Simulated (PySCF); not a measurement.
# UCCSD(T)/cc-pVTZ run of PH (SMILES [PH])

Aim: the vertical ionisation energy of PH at UCCSD(T)/cc-pVTZ, from 2 runs. 

The results are computed with PySCF 2.14.0.

6 further runs of the same task are left out: 6 set aside as unsound or not needed. Runs told in other sessions of the task aren't counted.

### 1 The structure to begin with

PH has 2 atoms, charge 0, and is taken as a triplet. As SMILES, `[PH]`. Geometry: relaxed at GFN2-xTB.

Bond lengths: P1–H2 1.399 Å.

### 2 A single-point energy at UCCSD(T)/cc-pVTZ

The input, job.py:

```python
from pyscf import gto, cc

mol = gto.Mole()
mol.atom = [
    ('P', (0.000000, 0.000000, 0.000000)),
    ('H', (0.000000, 0.000000, 1.399070)),
]
mol.basis = 'cc-pvtz'
mol.spin = 2
mol.verbose = 4
mol.max_memory = 1860
mol.build()

myscf = mol.UHF()
myscf.conv_tol = 1e-10
myscf.kernel()
if not myscf.converged:
    myscf = myscf.newton().run(myscf.mo_coeff, myscf.mo_occ)

mycc = cc.CCSD(myscf, frozen=5)
mycc.kernel()
e_t = mycc.ccsd_t()
e_tot = mycc.e_tot + e_t
print(f'total energy: {e_tot:.8f} hartree')
```

Run with:

```bash
$ OMP_NUM_THREADS=1 python job.py
```

Standard output:

```text
PySCF version 2.14.0

[INPUT] num. atoms = 2
[INPUT] num. electrons = 16
[INPUT] charge = 0
[INPUT] spin (= nelec alpha-beta = 2S) = 2
[INPUT] symmetry False subgroup None
[INPUT] Mole.unit = angstrom
[INPUT] Symbol           X                Y                Z      unit          X                Y                Z       unit  Magmom
[INPUT]  1 P      0.000000000000   0.000000000000   0.000000000000 AA    0.000000000000   0.000000000000   0.000000000000 Bohr   0.0
[INPUT]  2 H      0.000000000000   0.000000000000   1.399070000000 AA    0.000000000000   0.000000000000   2.643859129095 Bohr   0.0

nuclear repulsion = 5.67352467267542
number of shells = 15
number of NR pGTOs = 75
number of NR cGTOs = 48
basis = cc-pvtz
ecp = {}

******** <class 'pyscf.scf.uhf.UHF'> ********
method = UHF
initial guess = minao
damping factor = 0
level_shift factor = 0
DIIS = <class 'pyscf.scf.diis.CDIIS'>
diis_start_cycle = 1
diis_space = 8
diis_damp = 0
SCF conv_tol = 1e-10
SCF conv_tol_grad = None
SCF max_cycles = 50
direct_scf = True
direct_scf_tol = 1e-13
number electrons alpha = 9  beta = 7
Set gradient conv threshold to 1e-05
init E= -340.970772025571
[... the frontier-level lines of each cycle are left out ...]


cycle= 1 E= -341.278165113461  delta_E= -0.307  |g|= 0.125  |ddm|= 0.72
cycle= 2 E= -341.294756938222  delta_E= -0.0166  |g|= 0.0444  |ddm|= 0.176
cycle= 3 E= -341.296960345403  delta_E= -0.0022  |g|= 0.019  |ddm|= 0.0525
cycle= 4 E= -341.297581585776  delta_E= -0.000621  |g|= 0.00596  |ddm|= 0.0337
cycle= 5 E= -341.297656107795  delta_E= -7.45e-05  |g|= 0.00196  |ddm|= 0.0122
cycle= 6 E= -341.297666490445  delta_E= -1.04e-05  |g|= 0.000991  |ddm|= 0.00488
cycle= 7 E= -341.297669734144  delta_E= -3.24e-06  |g|= 0.000432  |ddm|= 0.00324
cycle= 8 E= -341.297670365676  delta_E= -6.32e-07  |g|= 0.000101  |ddm|= 0.00175
cycle= 9 E= -341.297670392417  delta_E= -2.67e-08  |g|= 2.27e-05  |ddm|= 0.000284
cycle= 10 E= -341.297670393726  delta_E= -1.31e-09  |g|= 2.72e-06  |ddm|= 7.79e-05
cycle= 11 E= -341.297670393742  delta_E= -1.57e-11  |g|= 6.48e-07  |ddm|= 1.13e-05
Extra cycle  E= -341.297670393743  delta_E= -6.25e-13  |g|= 2.94e-07  |ddm|= 1.25e-06
converged SCF energy = -341.297670393743  <S^2> = 2.0272509  2S+1 = 3.0181126

******** <class 'pyscf.cc.uccsd.UCCSD'> ********
CC2 = 0
CCSD nocc = (np.int64(4), np.int64(2)), nmo = (43, 43)
frozen orbitals 5
max_cycle = 50
direct = 0
conv_tol = 1e-07
conv_tol_normt = 1e-06
diis_space = 6
diis_start_cycle = 0
diis_start_energy_diff = 1e+09
Init t2, MP2 energy = -0.106154829346128
Init E_corr(UCCSD) = -0.106154829346217
cycle = 1  E_corr(UCCSD) = -0.123100262612553  dE = -0.0169454333  norm(t1,t2) = 0.0534475
cycle = 2  E_corr(UCCSD) = -0.127442744004116  dE = -0.00434248139  norm(t1,t2) = 0.0214874
cycle = 3  E_corr(UCCSD) = -0.130101449513733  dE = -0.00265870551  norm(t1,t2) = 0.0108449
cycle = 4  E_corr(UCCSD) = -0.129992298431649  dE = 0.000109151082  norm(t1,t2) = 0.00237118
cycle = 5  E_corr(UCCSD) = -0.129991859583832  dE = 4.38847817e-07  norm(t1,t2) = 0.000722027
cycle = 6  E_corr(UCCSD) = -0.129999386752307  dE = -7.52716847e-06  norm(t1,t2) = 0.000274259
cycle = 7  E_corr(UCCSD) = -0.129998051389317  dE = 1.33536299e-06  norm(t1,t2) = 8.81552e-05
cycle = 8  E_corr(UCCSD) = -0.129998701717908  dE = -6.50328591e-07  norm(t1,t2) = 2.92503e-05
cycle = 9  E_corr(UCCSD) = -0.129998863804257  dE = -1.62086349e-07  norm(t1,t2) = 1.18987e-05
cycle = 10  E_corr(UCCSD) = -0.129998648391453  dE = 2.15412804e-07  norm(t1,t2) = 3.15829e-06
cycle = 11  E_corr(UCCSD) = -0.129998603705401  dE = 4.46860523e-08  norm(t1,t2) = 8.92979e-07
UCCSD converged
E(UCCSD) = -341.4276689974481  E_corr = -0.129998603705401
UCCSD(T) correction = -0.0044269410245123
total energy: -341.43209594 hartree
```

Wall time 2.8 s (1 thread of Arm Neoverse V1, shared host); peak memory 0.29 GiB.

### 3 The doublet cation, same level

The input, run.py:

```python
from pyscf import gto, cc

system = gto.M(
    atom='''
P      0.000000     0.000000     0.000000
H      0.000000     0.000000     1.399070
''',
    charge=1,
    max_memory=1860,
    spin=1,
    basis='cc-pvtz',
    verbose=3,
)

calc0 = system.UHF()
calc0.conv_tol = 1e-10
calc0.kernel()
if not calc0.converged:
    calc0 = calc0.newton().run(calc0.mo_coeff, calc0.mo_occ)

mycc = cc.CCSD(calc0, frozen=5)
mycc.kernel()
e_t = mycc.ccsd_t()
energy = mycc.e_tot + e_t
print('Final energy', energy)
```

Run with:

```bash
$ OMP_NUM_THREADS=1 python run.py
```

Standard output:

```text
converged SCF energy = -340.942676971421  <S^2> = 0.76668036  2S+1 = 2.0166114
E(UCCSD) = -341.0577456714484  E_corr = -0.1150687000271099
UCCSD(T) correction = -0.00307325542721799
Final energy -341.06081892687564
```

It took 2.5 s on 1 thread of Arm Neoverse V1, shared host; peak memory 0.29 GiB.

### 4 Summary of results

At UCCSD(T)/cc-pVTZ, 5 core orbitals frozen:

| quantity | value |
| --- | --- |
| triplet PH: total energy | -341.43210 Eh |
| triplet PH: dipole moment (Hartree–Fock density) | 0.58 D |
| triplet PH: HOMO energy (Hartree–Fock orbitals) (highest over α and β) | -10.48 eV |
| triplet PH: LUMO energy (Hartree–Fock orbitals) (lowest over α and β) | 1.33 eV |
| triplet PH: correlation energy (5 core orbitals frozen) | -134.4 mEh |
| triplet PH: (T) correction | -4.43 mEh |
| triplet PH: ⟨S²⟩ of the reference determinant | 2.027 |
| triplet PH: T1 diagnostic | 0.017 |
| doublet cation: total energy | -341.06082 Eh |
| doublet cation: HOMO energy (Hartree–Fock orbitals) (highest over α and β) | -19.28 eV |
| doublet cation: LUMO energy (Hartree–Fock orbitals) (lowest over α and β) | -8.91 eV |
| doublet cation: correlation energy (5 core orbitals frozen) | -118.1 mEh |
| doublet cation: (T) correction | -3.07 mEh |
| doublet cation: ⟨S²⟩ of the reference determinant | 0.767 |
| doublet cation: T1 diagnostic | 0.015 |
| vertical ionisation energy (to the doublet cation) | 10.103 eV |

What this shows: The vertical ionisation energy comes to 10.10 eV (233 kcal/mol). The triples (triplet PH) make up 3.3 % of the correlation energy. The triples (doublet cation) make up 2.6 % of the correlation energy.
